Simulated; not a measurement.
Diatomic SiH, multiplicity 2 (the spin of the measured ground state).

Constants: fifth-degree fit in 1/R to seven points, most abundant isotopes. In def2 and cc sets the state is the lowest found near the PBE0 minimum, followed along R.

Cores are frozen in the correlated methods.

Programs: an electronic-structure code with Gaussian orbitals.

Energies at B2PLYP/def2-TZVPP:

```
R (Å)       E (hartree)
--------  -------------
1.424464  -289.86539916
1.462756  -289.86739446
1.497985  -289.86829508
1.537809  -289.86839814
1.577632  -289.86768160
1.623583  -289.86601181
1.677192  -289.86314335
```

### Question
With a reduced mass of 0.9728 u, find the minimum, the force constant and the constants.

### Answer
A fifth-degree polynomial in 1/R puts the minimum at r_e = 1.5222 Å with force constant 241 N/m. Then ω_e = (1/2πc)√(k/μ) = 2050 cm⁻¹ and B_e = h/(8π²cμr_e²) = 7.479 cm⁻¹; the cubic and quartic terms give α_e = 0.21 and ω_e x_e = 33 cm⁻¹.
